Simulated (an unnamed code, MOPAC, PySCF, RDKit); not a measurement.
Noncovalent pair: H2O (SMILES O) (first 3 atoms) with C2H2 (SMILES C#C); geometry from B3LYP-D3(BJ)/def2-TZVP.
(charge 0, multiplicity 1):
```tsv
atom	x (Å)	y (Å)	z (Å)
O	0.0845	-0.3113	-0.1099
H	0.9437	-0.1383	-0.5090
H	-0.5401	0.2448	-0.5874
C	-0.0501	-0.1227	3.1020
C	-0.0834	0.0229	4.2910
H	-0.0188	-0.2459	2.0399
H	-0.1140	0.1477	5.3456
```

Interaction energies are E(AB) − E(A) − E(B) at the monomers' geometry in the complex; basis-set methods are counterpoise corrected.

Frozen-core correlation. The state that PM3 reach isn't checked.

Run with the unnamed code with Gaussian orbitals; MOPAC for PM3 (differences of heats of formation); PySCF for the dispersion terms; RDKit for the force fields.

| level | interaction energy (meV) |
|---|---|
| MMFF94 | 67.8 |
| PM3 | -31.1 |
| HF/aug-cc-pVQZ | -84.1 |
| r2SCAN/def2-TZVPPD | -112.8 |
| PBE0-D3(BJ)/def2-TZVPPD | -132.9 |
| wB97M-V/def2-TZVPPD | -120.3 |
| SCS-MP2/aug-cc-pVDZ | -87.8 |
| SCS-MP2/aug-cc-pVTZ | … |
| SCS-MP2/aug-cc-pVQZ | … |

Question: Complete the blanks.

Answer: 
- SCS-MP2/aug-cc-pVTZ, interaction energy (meV): -97.5
- SCS-MP2/aug-cc-pVQZ, interaction energy (meV): -101.8
